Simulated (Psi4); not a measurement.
# [B2H7]− at HF/cc-pCVDZ (sweep point 2)

Aim: the energy change on altering one bond length of [B2H7]− at HF/cc-pCVDZ (sweep point 2), from 2 runs. 

The calculation is run with Psi4 1.11.

### 1 Starting point

[B2H7]−: 9 atoms, total charge -1, spin state singlet. Geometry: relaxed at GFN2-xTB.

Bond lengths: B1–H2 1.320 Å, H2–B3 1.317 Å, B1–H4 1.200 Å, B1–H5 1.200 Å, B1–H6 1.200 Å, B3–H7 1.200 Å, B3–H8 1.200 Å, B3–H9 1.200 Å. Some angles: B1–H2–B3 179.7°, H2–B1–H4 106.0°, H2–B1–H5 106.1°, H2–B1–H6 106.1°, H4–B1–H5 112.6°, H4–B1–H6 112.6°, H5–B1–H6 112.7°, H2–B3–H7 106.1°, H2–B3–H8 106.1°, H2–B3–H9 106.2°.

### 2 A single-point energy at HF/cc-pCVDZ (sweep point 2)

job.dat

```
memory 1.6 GB

molecule molecule1 {
  -1 1
  B      0.998980     0.432440    -0.745020
  H     -0.001410     0.003060     0.001110
  B     -0.997930    -0.431900     0.744300
  H      0.693930     1.535020    -1.106020
  H      1.967190     0.430160    -0.036430
  H      1.091060    -0.342710    -1.656210
  H     -1.902880    -0.657850    -0.011110
  H     -1.250220     0.453020     1.515040
  H     -0.598710    -1.421240     1.294350
  symmetry c1
}

set globals {
  reference rhf
  puream    true
  scf_type  pk
}

result, w = energy('hf/cc-pCVDZ', return_wfn=True)
```

Command:

```sh
$ psi4 job.dat job.out -n 1
```

job.out:

```text
[...]
  Running in c1 symmetry.
[...]
  Nuclear repulsion =   31.711539736682294
[...]
  Multiplicity = 1
[...]
  Nalpha       = 9
  Nbeta        = 9
[...]
    Number of basis functions: 71
[...]
   @RHF iter   1:   -53.34106837458916   -9.72783e-01   3.57339e-03 DIIS/ADIIS
[...]
   @RHF iter   6:   -53.39998611525044   -2.17004e-07   7.45303e-07 DIIS
[...]
    Orbital Energies [Eh]
    ---------------------
    Doubly Occupied:
       1A     -7.375816     2A     -7.375370     3A     -0.560611
       4A     -0.471151     5A     -0.268050     6A     -0.267961
       7A     -0.267093     8A     -0.248224     9A     -0.248152
[...]
  @RHF Final Energy:   -53.39998611525044
   => Energetics <=
    Nuclear Repulsion Energy =             31.7115397366822940
    One-Electron Energy =                -136.0581936708549620
    Two-Electron Energy =                  50.9466678189222222
    Total Energy =                        -53.3999861152504423
[...]
 Multipole Moments:
 ------------------------------------------------------------------------------------
     Multipole            Electronic (a.u.)      Nuclear  (a.u.)        Total (a.u.)
 ------------------------------------------------------------------------------------
 L = 1.  Multiply by 2.5417464519 to convert [e a0] to [Debye]
 Dipole X            :          0.0091970           -0.0036593            0.0055377
 Dipole Y            :          0.0051397           -0.0018859            0.0032538
 Dipole Z            :         -0.0066818            0.0025223           -0.0041595
 Magnitude           :                                                    0.0076521
[...]
```

It took 1.5 s on 1 thread of Intel Xeon 6975P-C (Granite Rapids), shared host; peak memory 0.25 GiB.

### 3 The distorted shape

calc.inp

```
memory 1600 mb

molecule geom {
  -1 1
  B      1.451459     0.545416    -0.367312
  H      0.451069     0.116036     0.378818
  B     -0.545451    -0.318924     1.122008
  H      1.146409     1.647996    -0.728312
  H      2.419669     0.543136     0.341278
  H      1.543539    -0.229734    -1.278502
  H     -1.902880    -0.657850    -0.011110
  H     -0.797741     0.565996     1.892748
  H     -0.146231    -1.308264     1.672058
  symmetry c1
}

set {
  reference rhf
  puream true
  scf_type pk
}

energy_value, wavefunction = energy("scf/cc-pCVDZ", return_wfn=True)
```

Command:

```sh
$ psi4 calc.inp calc.out -n 1
```

calc.out:

```text
[...]
  Running in c1 symmetry.
[...]
  Nuclear repulsion =   30.686034910292520
[...]
  Multiplicity = 1
[...]
  Nalpha       = 9
  Nbeta        = 9
[...]
    Number of basis functions: 71
[...]
   @RHF iter   1:   -53.28179116868547   -1.08245e+00   3.43977e-03 ADIIS/DIIS
[...]
   @RHF iter   7:   -53.34492932592080   -9.38291e-08   9.10025e-07 DIIS
[...]
    Orbital Energies [Eh]
    ---------------------
    Doubly Occupied:
       1A     -7.443698     2A     -7.389959     3A     -0.570308
       4A     -0.473278     5A     -0.290689     6A     -0.288516
       7A     -0.271019     8A     -0.265012     9A     -0.181483
[...]
  @RHF Final Energy:   -53.34492932592080
   => Energetics <=
    Nuclear Repulsion Energy =             30.6860349102925198
    One-Electron Energy =                -133.7140686369643845
    Two-Electron Energy =                  49.6831044007510627
    Total Energy =                        -53.3449293259208019
[...]
 Multipole Moments:
 ------------------------------------------------------------------------------------
     Multipole            Electronic (a.u.)      Nuclear  (a.u.)        Total (a.u.)
 ------------------------------------------------------------------------------------
 L = 1.  Multiply by 2.5417464519 to convert [e a0] to [Debye]
 Dipole X            :          1.0548904           -0.3548307            0.7000596
 Dipole Y            :          0.2871028           -0.0895672            0.1975356
 Dipole Z            :          0.6813856           -0.2906189            0.3907667
 Magnitude           :                                                    0.8257133
[...]
```

It took 1.6 s on 1 thread of Intel Xeon 6975P-C (Granite Rapids), shared host; peak memory 0.25 GiB.

### 4 Outcome

Level: HF/cc-pCVDZ (sweep point 2).

| quantity | value |
| --- | --- |
| first shape: total energy | -53.39999 Eh |
| first shape: HOMO energy | -6.75 eV |
| first shape: LUMO energy | 9.34 eV |
| first shape: HOMO–LUMO gap (to an unbound level, set by the basis) | 16.09 eV |
| distorted shape: total energy | -53.34493 Eh |
| distorted shape: HOMO energy | -4.94 eV |
| distorted shape: LUMO energy | 8.81 eV |
| distorted shape: HOMO–LUMO gap (to an unbound level, set by the basis) | 13.75 eV |
| energy change with the B3–H7 bond stretched from 1.200 to 1.800 Å | 1.498 eV |

In words: With the B3–H7 bond stretched from 1.200 to 1.800 Å the energy rises by 1.50 eV (35 kcal/mol). The first shape isn't relaxed at this level, so the change isn't measured from a minimum.
